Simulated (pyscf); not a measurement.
F–SiH₂–F (SMILES F[SiH2]F) + HO–SiH₃ (SMILES O[SiH3]) + HF (SMILES F) → F–SiH₂–O–SiH₃ (SMILES F[SiH2]O[SiH3]) + HF (SMILES F) + HF (SMILES F), a multi-bond step (singlet surface; F–Si, H–O, F–H broken, O–Si, F–H, F–H formed). PySCF, gas phase, ωB97X-D3(BJ)/def2-SVP geometries. Energies in kcal/mol from the separated reactants.

Small-basis levels: PySCF, no dispersion term, spherical d functions. 

Q: In single points B3LYP/6-31G* puts the saddle at -1.2 kcal/mol and the reaction energy at +13.4 kcal/mol. Should these be trusted to within a few kcal/mol? Compare with ωB97M-D3(BJ)/def2-TZVP.

A: ωB97M-D3(BJ)/def2-TZVP gives ΔE‡ = 7.1 kcal/mol and ΔE = +6.0 kcal/mol. B3LYP/6-31G* lies 8.3 kcal/mol under it in the barrier and 7.5 kcal/mol over it in the reaction energy, so on this step it does not hold to within 3.0 kcal/mol. At B3LYP/6-31G* this geometry lies under both the separated reactants and the separated products, so its ΔE‡ may be no barrier of that level. ωB97M-D3(BJ)/def2-TZVP has limits of its own. On the reactant side the descent ends in an adduct with a O–Si contact, 0.3 kcal/mol under the separated species and 5.8 kcal/mol under the saddle at ωB97X-D3(BJ)/def2-TZVP. On the product side the descent ends in a bound adduct (not fully relaxed), 13.0 kcal/mol under the separated species and 14.1 kcal/mol under the saddle at ωB97X-D3(BJ)/def2-TZVP. What is counted as formed (O–Si) is already present as a longer contact in the reactant adduct; forming that adduct is a step of its own. One saddle was located; it need not be the lowest between these sides.
